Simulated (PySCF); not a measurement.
Free donor molecules, each computed on its own and not bound to the Lewis acid Al(CH3)3 with which they form adducts. Gas-phase values, no solvent. One relaxed conformer stands for each flexible species; it need not be the lowest. Strings in code marks are SMILES.

Quantity: vertical ionisation energy (energy after one electron is removed minus that of the parent at the parent's geometry), in eV.

Level 1: PBE-D3(BJ)/def2-TZVP // PBE0-D3(BJ)/def2-SVP (PySCF)
Level 2: PBE/6-31G* // PBE0-D3(BJ)/def2-SVP (PySCF)
Level 3: minus the HOMO energy of B3LYP-D3(BJ)/def2-TZVP // PBE0-D3(BJ)/def2-SVP (PySCF)
Level 4: minus the HOMO energy of HF/6-31G* // PBE0-D3(BJ)/def2-SVP (PySCF)

```
species  level 2  level 3  level 4
-------  -------  -------  -------
`CC#N`     11.96     9.19    12.42
`CO`       10.39     7.65    12.05
`COC`       9.54     7.21    11.37
`S`        10.32     7.22    10.45
`N`        10.72     7.44    11.58
`CSC`       8.46     6.03     9.09
`O`        12.34     8.62    13.55
`C#N`      13.63    10.12    13.34
```

Problem. What does level 1 give for each, and how far do the other levels lie from it on average?

Solution. 
- `CC#N`: 12.08
- `CO`: 10.62
- `COC`: 9.71
- `S`: 10.35
- `N`: 10.97
- `CSC`: 8.48
- `O`: 12.69
- `C#N`: 13.74
Mean absolute difference from level 1, which has limits of its own, over these rows (drawn at random from the members that have all these levels): level 2 0.161 eV, level 3 3.15 eV, level 4 0.75 eV.
